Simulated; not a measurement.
The input, for the program:

```yaml
crystal:
  periodic: [false, false, false]
  atoms:
    - {symbol: Si, position_ang: [0.000000, 0.000000, 0.000000]}
    - {symbol: As, position_ang: [0.000000, 0.000000, 2.339600]}
basis:
  gaussian: {orbitals: def2-SVP}
total_charge: 1
magnetization: {spin_polarized: false, initial_magnetization: 2}
hamiltonian: {xc: {name: PBE0}}
correlation: {method: bccd_t, electrons: outside_noble_gas}
accuracy: high
output: {forces: true}
```

```sh
$ dft run in.yaml --threads 1 --pin off --events-out ev --progress --plain --max-ram 2393MiB
```

The program prints:

```
783 factors; integrals over basis functions are off by at most 4.6e-9 eV
mean field evaluation 1: about -68686.9620 eV, gradient 1.1e1 eV
mean field evaluation 2: about -68687.0018 eV, gradient 1.1e1 eV
mean field evaluation 4: about -68687.4899 eV, gradient 3.5e0 eV
mean field evaluation 8: about -68687.5585 eV, gradient 6.8e-2 eV
mean field evaluation 16: about -68687.5586 eV, gradient 8.3e-7 eV
mean field -68687.55855475 eV, -2524.2212187876 hartree, gradient 1.5e-8 eV, S^2 2.000000; 2 other end points of the search recorded, 0 dependent functions left out
mean field evaluation 32: about -68637.9376 eV, gradient 7.6e-1 eV
mean field evaluation 64: about -68633.7326 eV, gradient 1.4e1 eV
mean field evaluation 96: about -68637.2855 eV, gradient 2.8e-4 eV
mean field evaluation 128: about -68639.0110 eV, gradient 9.3e-2 eV
mean field evaluation 160: about -68639.0041 eV, gradient 3.7e-1 eV
19 core orbitals not correlated: weight in the atoms' cores, before any rotation towards them, 1.000 or more for the frozen orbitals, at most 0.000 for the correlated occupied ones
reference -68638.52623737 eV, -2522.4193143591 hartree; 5, 3 occupied and 26, 28 virtual orbitals, 783 factors
second order -3.63614477 eV of doubles, -0.21019887 eV of singles
...
cycle  15  -4.52874362 eV  change   -3.4e-8 eV  update   9.0e-8
cycle  16  -4.52874365 eV  change   -2.6e-8 eV  update   3.9e-8
cycle  17  -4.52874366 eV  change   -1.5e-8 eV  update   2.6e-8
cycle  18  -4.52874335 eV  change    3.1e-7 eV  update   1.0e-7
cycle  19  -4.52874335 eV  change    5.8e-9 eV  update   3.9e-8
cycle  20  -4.52874334 eV  change    1.0e-8 eV  update   1.2e-8
cycle  21  -4.52874334 eV  change   -1.4e-9 eV  update   5.9e-9
cycle  22  -4.52874334 eV  change  -4.3e-10 eV  update   3.2e-9
cycle  23  -4.52874334 eV  change   3.7e-10 eV  update   1.8e-9
cycle  24  -4.52874334 eV  change  -7.9e-12 eV  update  7.8e-10
perturbative correction -0.18533750 eV, -0.0068110275 hartree
the calculation of the forces begins
Total energy: -68643.24031820 eV, -2522.5925536346 hartree
Atom 0 at     0.000000     0.000000     0.000000 Å, force    -0.000000     0.000000    -0.198709 eV/Å
Atom 1 at     0.000000     0.000000     2.339600 Å, force    -0.000000    -0.000000     0.198709 eV/Å
Dipole moment:     0.000000    -0.000000    -0.703857 e Å
```

Forces (eV/Å):
```
Si   0.000  0.000 -0.199
As   0.000  0.000  0.199
```

Ran on 1 thread of Arm Neoverse V2, shared host: 14 s wall, 0.22 GiB peak host memory.
